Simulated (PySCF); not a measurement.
Structure problem from calculated spectra and properties.

Formula: C3H3NO.

| Item | Value |
| --- | --- |
| Couplings | largest of the computed one-bond spin–spin couplings (means over like bonds): 13C–1H +210.8, 13C–1H +199.1, 13C–1H +189.4, 13C–13C +77.0, 13C–13C +54.0, 17O–15N -45.5, 17O–13C +37.3, 15N–13C +4.4 Hz [B3LYP/pcJ-1] |
| Rotational structure | rotational constants A, B, C: 9.935, 9.872, 4.952 GHz [GFN2-xTB] |
| Dipole | 2.98 D [PBE0/pcSseg-1] |
| 1H NMR | chemical shifts (computed TMS as zero) by class: 8.68 (1 H), 8.38 (1 H), 6.55 (1 H) ppm [GIAO PBE0/pcSseg-1] |
| NMR, other nuclei | isotropic shieldings of nuclei other than C and H, by class: -156 (1 N), -74 (1 O) ppm [GIAO PBE0/pcSseg-1] |
| 13C NMR | chemical shifts (computed TMS as zero) by class: 164.8 (1 C), 152.8 (1 C), 110.7 (1 C) ppm [GIAO PBE0/pcSseg-1] |

Gas-phase values; electronic properties from PySCF, density fitting. Levels stand in brackets. Isolated species at its GFN2-xTB geometry, gas phase. NMR classes are plain means over equivalent atoms (diastereotopic ones count apart unless rotation or inversion swaps them), as if these changed places fast.

Task: What is the compound? Reason from the data.

Result: Numbering: `[cH:1]1[cH:2][n:3][o:4][cH:5]1`. Its formula, C3H3NO, gives 3 degrees of unsaturation: 1 ring and 2 π bonds in the structure found (Kekulé form). 3 carbons fall into 3 classes; from least to most shielded: aromatic CH next to a ring oxygen [C5] (164.8 ppm), aromatic CH next to a ring nitrogen [C2] (152.8 ppm), aromatic CH carbon [C1] (110.7 ppm). Hydrogen classes from least to most shielded: 1 H on an aromatic CH next to a ring oxygen, C5 (8.68 ppm), 1 H on an aromatic CH next to a ring nitrogen, C2 (8.38 ppm), 1 H on an aromatic CH carbon, C1 (6.55 ppm). The other shieldings belong to: -156 ppm, pyridine-type nitrogen [N3]; -74 ppm, ring oxygen [O4]. The couplings run between: +210.8 Hz, aromatic CH next to a ring oxygen [C5] and its hydrogen; +199.1 Hz, aromatic CH next to a ring nitrogen [C2] and its hydrogen; +189.4 Hz, aromatic CH carbon [C1] and its hydrogen; +77.0 Hz, aromatic CH carbon [C1] and aromatic CH next to a ring oxygen [C5]; +54.0 Hz, aromatic CH carbon [C1] and aromatic CH next to a ring nitrogen [C2]; -45.5 Hz, ring oxygen [O4] and pyridine-type nitrogen [N3]; +37.3 Hz, ring oxygen [O4] and aromatic CH next to a ring oxygen [C5]; +4.4 Hz, pyridine-type nitrogen [N3] and aromatic CH next to a ring nitrogen [C2]. The optimised geometry has point group Cs and is an asymmetric top. Structure: `C1=CON=C1`. Computed isomers that give other values at the same levels: `CC(=O)C#N` (smallest rotational constant: 3.071 GHz; this holds for the one conformer computed); `C=CN=C=O` (rotational constant A: 25.645 GHz; this holds for the one conformer computed); `C#CC(N)=O` (13C chemical shifts (computed TMS as zero) by class: 153.4 (1 C), 81.0 (1 C), 80.2 (1 C) ppm). The assignments are read from this structure; whether some other isomer fits the data as well wasn't checked.

Cost: 5 timed runs behind this (inputs of 8 atoms) needed 5.4 to 17 s of wall time each (median 6 s), on one thread (processor not recorded). Among them: PBE0/pcSseg-1 NMR shielding (2 runs), 5.4 to 5.8 s each; B3LYP/pcJ-1 indirect spin-spin coupling, 17 s. Each time covers all that its run computed.
